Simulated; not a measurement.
Input file for the program: R-B3LYP-D3(BJ)/def2-TZVP on CHN (SMILES C#N).

Input:
```yaml
crystal:
  periodic: [false, false, false]
  atoms:
    - {symbol: C, position_ang: [-0.02633959, 0.00160774, -0.00000000]}
    - {symbol: N, position_ang: [1.11096057, -0.02859536, -0.00000000]}
    - {symbol: H, position_ang: [-1.08462099, 0.02698763, 0.00000000]}
basis:
  gaussian:
    orbitals: def2-TZVP
hamiltonian:
  xc: b3lyp
  dispersion: d3bj
relax: {f_tol: 0.003, max_steps: 120}
```

Give the final energy of this run.

-93.4657 hartree.

How many basis functions does it have, and what does it roughly cost on one machine?

68 functions; roughly 5 core-seconds.
